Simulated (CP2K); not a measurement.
# [SF3]+ (SMILES F[S+](F)F): CAM-B3LYP-D3(0)/STO-3G (admm exchange OPTX, admm type ADMMS, lebedev grid 110, ngrids 5)

What is the vertical singlet–triplet gap of [SF3]+ at CAM-B3LYP-D3(0)/STO-3G (admm exchange OPTX, admm type ADMMS, lebedev grid 110, ngrids 5)? 

Program for the calculation: CP2K 2026.2.

2 further runs of the same task are left out: 2 set aside as unsound or not needed. Runs told in other sessions of the task aren't counted.

**1. The structure to begin with**

[SF3]+: 4 atoms, total charge +1, spin state singlet. As SMILES, `F[S+](F)F`. The coordinates come from a PBE0-D4/def2-TZVP relaxation.

Bond lengths: F1–S2 1.503 Å, S2–F3 1.503 Å, S2–F4 1.503 Å. Angles: F1–S2–F3 99.6°, F1–S2–F4 99.6°, F3–S2–F4 99.6°.

**2. A single-point energy at CAM-B3LYP-D3(0)/STO-3G (admm exchange OPTX, admm type ADMMS, lebedev grid 110, ngrids 5)**

Contents of run.inp:

```
&GLOBAL
    PROJECT run
    RUN_TYPE ENERGY
    PRINT_LEVEL MEDIUM
&END GLOBAL

&FORCE_EVAL
    METHOD Quickstep
    &DFT
        BASIS_SET_FILE_NAME ./sto_3g.basis
        BASIS_SET_FILE_NAME BASIS_ADMM_ae
        POTENTIAL_FILE_NAME POTENTIAL
        CHARGE 1
        &QS
            METHOD GAPW
            EPS_DEFAULT 1.0E-10
        &END QS
        &MGRID
            CUTOFF 220
            REL_CUTOFF 40
            NGRIDS 5
        &END MGRID
        &POISSON
            PERIODIC NONE
            POISSON_SOLVER MULTIPOLE
        &END POISSON
        &SCF
            SCF_GUESS ATOMIC
            EPS_SCF 1.0E-06
            MAX_SCF 100
            ADDED_MOS 5
            &DIAGONALIZATION
                ALGORITHM STANDARD
            &END DIAGONALIZATION
            &MIXING
                METHOD DIRECT_P_MIXING
                ALPHA 0.4
            &END MIXING
        &END SCF
        &XC
            &XC_FUNCTIONAL
                &HYB_GGA_XC_CAM_B3LYP
                &END HYB_GGA_XC_CAM_B3LYP
            &END XC_FUNCTIONAL
            &HF
                FRACTION 1.0
                &SCREENING
                    EPS_SCHWARZ 1.0E-09
                &END SCREENING
                &INTERACTION_POTENTIAL
                    POTENTIAL_TYPE MIX_CL
                    SCALE_COULOMB 0.19
                    SCALE_LONGRANGE 0.46
                    OMEGA 0.33
                &END INTERACTION_POTENTIAL
                &MEMORY
                    MAX_MEMORY 1050
                &END MEMORY
            &END HF
            &VDW_POTENTIAL
                POTENTIAL_TYPE PAIR_POTENTIAL
                &PAIR_POTENTIAL
                    TYPE DFTD3
                    PARAMETER_FILE_NAME dftd3.dat
                    REFERENCE_FUNCTIONAL CAMB3LYP
                    R_CUTOFF 15
                &END PAIR_POTENTIAL
            &END VDW_POTENTIAL
        &END XC
        &AUXILIARY_DENSITY_MATRIX_METHOD
            ADMM_TYPE ADMMS
            EXCH_CORRECTION_FUNC OPTX
        &END AUXILIARY_DENSITY_MATRIX_METHOD
        &PRINT
            &MOMENTS
                PERIODIC F
                REFERENCE COM
                MAX_MOMENT 1
            &END MOMENTS
            &MO ON
                ENERGIES T
                OCCUPATION_NUMBERS T
                NDIGITS 6
                &EACH
                    QS_SCF 0
                &END EACH
                ADD_LAST NUMERIC
            &END MO
            &HIRSHFELD OFF
            &END HIRSHFELD
        &END PRINT
    &END DFT
    &SUBSYS
        &CELL
            ABC 8.2 9.3 8.8
            PERIODIC NONE
        &END CELL
        &COORD
            UNIT bohr
            F      1.1773372     0.3609944     2.2067466
            S      0.8178168    -0.1106624    -0.5702060
            F     -1.0306944    -2.2628714    -0.4508887
            F     -0.9644595     2.0125394    -1.1856520
        &END COORD
        &TOPOLOGY
            &CENTER_COORDINATES
            &END CENTER_COORDINATES
        &END TOPOLOGY
        &KIND F
            BASIS_SET ORB STO-3G
            BASIS_SET AUX_FIT admm-2
            POTENTIAL ALL
            LEBEDEV_GRID 110
            RADIAL_GRID 75
        &END KIND
        &KIND S
            BASIS_SET ORB STO-3G
            BASIS_SET AUX_FIT admm-2
            POTENTIAL ALL
            LEBEDEV_GRID 110
            RADIAL_GRID 75
        &END KIND
    &END SUBSYS
&END FORCE_EVAL
```

On the command line:

```
$ OMP_NUM_THREADS=1 cp2k.psmp run.inp > run.out
```

What it wrote:

```text
CP2K| version string:                                       CP2K version 2026.2
[...]
 GLOBAL| Method name                                                        CP2K
[...]
 GLOBAL| Run type                                                         ENERGY
[...]
 *** WARNING in qs_environment.F:2210 :: More added MOs requested than     ***
 *** available. The full set of unoccupied MOs will be used. Use           ***
 *** 'ADDED_MOS -1' to always use all available MOs and to get rid of this ***
[...]
 DFT| Spin restricted Kohn-Sham (RKS) calculation                            RKS
 DFT| Multiplicity                                                             1
[...]
 DFT| Charge                                                                   1
[...]
 FUNCTIONAL| HYB_GGA_XC_CAM_B3LYP:
[...]
 QS| Method:                                                                GAPW
[...]
 QS| Density cutoff [a.u.]:                                                110.0
[...]
 QS| Relative density cutoff [a.u.]:                                        20.0
[...]
                             - Atoms:                                          4
[...]
                             - Spherical basis functions:                     24
[...]
 Number of electrons:                                                         42
[...]
     1 P_Mix/Diag. 0.40E+00    2.2     0.98500213      -644.0088424128 -6.44E+02
[...]
    16 DIIS/Diag.  0.71E-06    0.6     0.00000064      -687.5199502197 -3.30E-12
  *** SCF run converged in    16 steps ***
[...]
  Overlap energy of the core charge distribution:               0.00000030453733
  Self energy of the core charge distribution:               -485.63366118323466
  Core Hamiltonian energy:                                   -235.03225430794950
  Hartree energy:                                              69.36544968304821
  Exchange-correlation energy:                                -14.22063739556801
  Hartree-Fock Exchange energy:                               -14.05556868956829
  Dispersion energy:                                           -0.00051203892475
[...]
                     Mulliken Population Analysis
 #  Atom  Element  Kind  Atomic population                           Net charge
       1     F        1          9.037744                             -0.037744
       2     S        2         14.887186                              1.112814
       3     F        1          9.037559                             -0.037559
       4     F        1          9.037511                             -0.037511
 # Total charge                             42.000000                  1.000000
[...]
  Dipole moment [Debye]
    X=  0.7903823E+00 Y= -0.1070658E+00 Z= -0.5531327E+00  Total=      0.9706302
 ENERGY| Total FORCE_EVAL ( QS ) energy [hartree]           -687.519950219745738
[...]
```

Wall time 12 s (1 thread of Arm Neoverse V2, shared host); peak memory 0.41 GiB.

**3. The triplet at the same level**

Contents of job.inp:

```
&FORCE_EVAL
  METHOD QS
  &DFT
    BASIS_SET_FILE_NAME ./sto_3g.basis
    BASIS_SET_FILE_NAME BASIS_ADMM_ae
    POTENTIAL_FILE_NAME POTENTIAL
    CHARGE 1
    MULTIPLICITY 3
    SPIN_POLARIZED T
    &QS
      METHOD GAPW
      EPS_DEFAULT 1.0E-10
    &END
    &MGRID
      CUTOFF 220
      REL_CUTOFF 40
      NGRIDS 5
    &END
    &POISSON
      PERIODIC NONE
      POISSON_SOLVER MULTIPOLE
    &END
    &SCF
      SCF_GUESS ATOMIC
      EPS_SCF 1.0E-06
      MAX_SCF 60
      ADDED_MOS 3
      &DIAGONALIZATION
        ALGORITHM STANDARD
      &END
      &MIXING
        METHOD DIRECT_P_MIXING
        ALPHA 0.4
      &END
    &END
    &XC
      &XC_FUNCTIONAL
        &HYB_GGA_XC_CAM_B3LYP
        &END
      &END
      &HF
        FRACTION 1.0
        &SCREENING
          EPS_SCHWARZ 1.0E-09
        &END
        &INTERACTION_POTENTIAL
          POTENTIAL_TYPE MIX_CL
          SCALE_COULOMB 0.19
          SCALE_LONGRANGE 0.46
          OMEGA 0.33
        &END
        &MEMORY
          MAX_MEMORY 1050
        &END
      &END
      &VDW_POTENTIAL
        POTENTIAL_TYPE PAIR_POTENTIAL
        &PAIR_POTENTIAL
          TYPE DFTD3
          PARAMETER_FILE_NAME dftd3.dat
          REFERENCE_FUNCTIONAL CAMB3LYP
          R_CUTOFF 15
        &END
      &END
    &END
    &AUXILIARY_DENSITY_MATRIX_METHOD
      ADMM_TYPE ADMMS
      EXCH_CORRECTION_FUNC OPTX
    &END
    &PRINT
      &MOMENTS
        PERIODIC F
        REFERENCE COM
        MAX_MOMENT 1
      &END
      &MO ON
        ENERGIES T
        OCCUPATION_NUMBERS T
        NDIGITS 6
        &EACH
          QS_SCF 0
        &END
        ADD_LAST NUMERIC
      &END
      &HIRSHFELD OFF
      &END
    &END
  &END
  &SUBSYS
    &CELL
      ABC 8.2 9.3 8.8
      PERIODIC NONE
    &END
    &COORD
      UNIT bohr
      F      1.1773372     0.3609944     2.2067466
      S      0.8178168    -0.1106624    -0.5702060
      F     -1.0306944    -2.2628714    -0.4508887
      F     -0.9644595     2.0125394    -1.1856520
    &END
    &TOPOLOGY
      &CENTER_COORDINATES
      &END
    &END
    &KIND F
      BASIS_SET ORB STO-3G
      BASIS_SET AUX_FIT admm-2
      POTENTIAL ALL
      LEBEDEV_GRID 110
      RADIAL_GRID 75
    &END
    &KIND S
      BASIS_SET ORB STO-3G
      BASIS_SET AUX_FIT admm-2
      POTENTIAL ALL
      LEBEDEV_GRID 110
      RADIAL_GRID 75
    &END
  &END
&END
&GLOBAL
  PROJECT job
  RUN_TYPE ENERGY
  PRINT_LEVEL MEDIUM
&END
```

On the command line:

```
$ OMP_NUM_THREADS=1 cp2k.psmp job.inp > job.out
```

What it wrote (excerpt; [...] marks lines left out):

```text
CP2K| version string:                                       CP2K version 2026.2
[...]
 GLOBAL| Method name                                                        CP2K
[...]
 GLOBAL| Run type                                                         ENERGY
[...]
 DFT| Spin unrestricted (spin-polarized) Kohn-Sham calculation               UKS
 DFT| Multiplicity                                                             3
[...]
 DFT| Charge                                                                   1
[...]
 FUNCTIONAL| HYB_GGA_XC_CAM_B3LYP:
[...]
 QS| Method:                                                                GAPW
[...]
 QS| Density cutoff [a.u.]:                                                110.0
[...]
 QS| Relative density cutoff [a.u.]:                                        20.0
[...]
                             - Atoms:                                          4
[...]
                             - Spherical basis functions:                     24
[...]
 Number of electrons:                                                         22
[...]
     1 P_Mix/Diag. 0.40E+00    3.0     0.48614766      -653.8022054721 -6.54E+02
[...]
    58 DIIS/Diag.  0.11E-06    1.4     0.00000011      -687.2346004146 -1.36E-10
  *** SCF run converged in    58 steps ***
[...]
  Overlap energy of the core charge distribution:               0.00000030453733
  Self energy of the core charge distribution:               -485.63366118323466
  Core Hamiltonian energy:                                   -234.67490830138934
  Hartree energy:                                              69.17181742403710
  Exchange-correlation energy:                                -14.21220975426556
  Hartree-Fock Exchange energy:                               -14.05035385700260
  Dispersion energy:                                           -0.00051203892475
[...]
  Ideal and single determinant S**2 :                    2.000000       2.006568
[...]
                     Mulliken Population Analysis
 #  Atom  Element  Kind  Atomic population (alpha,beta) Net charge  Spin moment
       1     F        1         4.630917     4.362097     0.006986     0.268820
[...]
  Dipole moment [Debye]
    X=  0.4159054E+00 Y=  0.1677964E+00 Z= -0.5055686E+00  Total=      0.6758199
 ENERGY| Total FORCE_EVAL ( QS ) energy [hartree]           -687.234600414640227
[...]
```

Run time: 85 s. Hardware: 1 thread of Arm Neoverse V2, shared host; peak memory 0.49 GiB.

**4. Outcome**

At CAM-B3LYP-D3(0)/STO-3G (admm exchange OPTX, admm type ADMMS, lebedev grid 110, ngrids 5):

| quantity | value |
| --- | --- |
| singlet: total energy | -687.51995 Eh |
| singlet: HOMO energy | -15.48 eV |
| singlet: LUMO energy | -2.00 eV |
| singlet: HOMO–LUMO gap | 13.48 eV |
| singlet: dispersion energy | -1.34 kJ/mol |
| triplet: total energy | -687.23460 Eh |
| triplet: HOMO energy (highest over α and β) | -7.63 eV |
| triplet: dispersion energy | -1.34 kJ/mol |
| triplet: ⟨S²⟩ | 2.007 |
| vertical energy of the triplet above the singlet | 7.765 eV |

**Reading.** At this shape the triplet lies 7.76 eV (179 kcal/mol) above the singlet. In a minimal basis such a difference can be off by several eV, whatever the method.
